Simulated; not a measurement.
The input, for the program:

```yaml
crystal:
  periodic: [false, false, false]
  atoms:
    - {symbol: N, position_ang: [0.000000, -0.119822, 1.130739]}
    - {symbol: Mg, position_ang: [0.000000, 0.035402, -0.716556]}
    - {symbol: H, position_ang: [0.000000, 0.811440, 1.565553]}
basis:
  gaussian: {orbitals: 6-31G}
correlation: {method: sc_nevpt2, electrons: valence, active_space: {window: {electrons: 2, orbitals: 2}, states: [{multiplicity: 1, irrep: 12, weights: [1]}]}}
accuracy: high
```

```sh
$ dft run in.yaml --threads 1 --pin off --events-out ev --progress --plain --max-ram 2393MiB
```

One thing in this input was set wrong on purpose, beside settings that are merely unusual. What is the gravest fault, and what does the program do?

Irrep not in the group. How the run ends: stopped by an error.
```
the irreps are read with x along [0.000, 1.000, 0.000], y along [0.000, 0.000, 1.000] and z along [1.000, 0.000, 0.000] of the geometry given
550 factors; integrals over basis functions are off by at most 3.3e-9 eV
mean field evaluation 1: about -6917.4825 eV, gradient 4.7e1 eV
mean field evaluation 2: about -6917.4962 eV, gradient 4.7e1 eV
mean field evaluation 4: about -6923.7954 eV, gradient 6.0e0 eV
mean field evaluation 8: about -6924.1595 eV, gradient 1.4e-1 eV
mean field evaluation 16: about -6914.6306 eV, gradient 4.1e1 eV
mean field evaluation 32: about -6922.8548 eV, gradient 1.1e1 eV
mean field -6924.15944013 eV, -254.4581660610 hartree, gradient 2.6e-8 eV, S^2 0.000000; 7 other end points of the search recorded, 0 dependent functions left out; unrestricted orbitals would lower it
reference -6924.15944013 eV, -254.4581660610 hartree; 10, 10 occupied and 14, 14 virtual orbitals, 550 factors
Error: the irrep 12 is not accepted for these orbitals, which take A', A'', or 1 to 2
```

The run behind this (3 atoms in its input) lasted 0.24 s of wall time on one thread of Arm Neoverse V2. The host was shared, so the time is rough. The program was a development build.
